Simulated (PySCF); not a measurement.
Gas-phase reaction: 2 H2CSiH2 + 2 C4H6 (cyclic) → 2 H3SiCCH + 3 C2H4

Energies from PySCF, thermal terms from the rigid-rotor harmonic-oscillator model, ideal gas at 1 bar. † marks an energy on the PBE0/def2-TZVP geometry and frequencies; other levels use their own. 6-31G* has spherical d functions here. All species are closed-shell singlets. H2CSiH2: computed as isolated molecules; such fragments, hydroxides, amides, oligomers or adducts are transient or little studied in the gas. The harmonic model lacks anharmonicity and excited electronic states, which grow with temperature; levels with a mode under 35 cm⁻¹ are left out.

```csv
level,"ΔE electronic, kJ","ΔH°(298 K), kJ","ΔS°(298 K), J/K","ΔG°(1400 K), kJ"
BLYP/def2-TZVP†,-108,-132,180,-392
HF/6-31G*,-135,-161,179,-422
PBE/def2-TZVP†,9,-15,180,-274
PBE0/def2-QZVP†,16,-8,180,-268
PBE0/def2-SVP†,63,40,180,-220
r2SCAN/def2-TZVP†,-21,-45,180,-304
```
ΔH° is lowest at HF/6-31G* and highest at PBE0/def2-SVP†. No reference value is set beside these.
